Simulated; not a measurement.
in.yaml

```yaml
crystal:
  periodic: [false, false, false]
  atoms:
    - {symbol: Ge, position_ang: [0.000000, -0.009483, 0.282279]}
    - {symbol: O, position_ang: [0.000000, 0.095570, -1.315271]}
    - {symbol: H, position_ang: [1.259685, -0.757950, 0.759701]}
    - {symbol: H, position_ang: [0.000000, 1.445876, 0.757153]}
    - {symbol: H, position_ang: [-1.259685, -0.757950, 0.759701]}
    - {symbol: H, position_ang: [0.000000, -0.763545, -1.741978]}
basis:
  gaussian: {orbitals: cc-pVDZ, point_charges: [{charge: -1.00, position_ang: [4.805, -0.851, 0.292]}]}
magnetization: {spin_polarized: true, initial_magnetization: 0}
correlation: {method: ccsd, electrons: outside_noble_gas}
scf: {lower_state_search: full}
```

```sh
$ dft run in.yaml --threads 1 --pin off --events-out ev --progress --plain --max-ram 2393MiB
```

(1) Roughly how long does this take on 1 thread of Arm Neoverse V1, shared host, and how much host memory?

```
629 factors; integrals over basis functions are off by at most 1.2e-3 eV
mean field evaluation 1: about -58570.8149 eV, gradient 2.2e1 eV
mean field evaluation 2: about -58570.8198 eV, gradient 2.2e1 eV
mean field evaluation 4: about -58572.8123 eV, gradient 1.4e0 eV
mean field evaluation 8: about -58572.8267 eV, gradient 3.4e-4 eV
mean field -58572.82673431 eV, -2152.5116803981 hartree, gradient 2.3e-6 eV, S^2 0.000000; 0 other end points of the search recorded, 0 dependent functions left out
15 core orbitals not correlated: weight in the atoms' cores, before any rotation towards them, 0.970 or more for the frozen orbitals, at most 0.027 for the correlated occupied ones
reference -58572.82673431 eV, -2152.5116803981 hartree; 7, 7 occupied and 39, 39 virtual orbitals, 629 factors
second order -7.94835952 eV of doubles, -0.00000000 eV of singles
cycle   1  -8.38851338 eV  change   -4.4e-1 eV  update   6.6e-2
cycle   2  -8.63372410 eV  change   -2.5e-1 eV  update   2.0e-2
cycle   3  -8.68611815 eV  change   -5.2e-2 eV  update   8.8e-3
cycle   4  -8.68443818 eV  change    1.7e-3 eV  update   1.8e-3
cycle   5  -8.68416057 eV  change    2.8e-4 eV  update   6.0e-4
cycle   6  -8.68411069 eV  change    5.0e-5 eV  update   1.6e-4
cycle   7  -8.68404797 eV  change    6.3e-5 eV  update   5.2e-5
cycle   8  -8.68404917 eV  change   -1.2e-6 eV  update   1.7e-5
Total energy: -58581.51078348 eV, -2152.8308133188 hartree
```

Answers

(1) 1.9 s wall and 0.26 GiB.
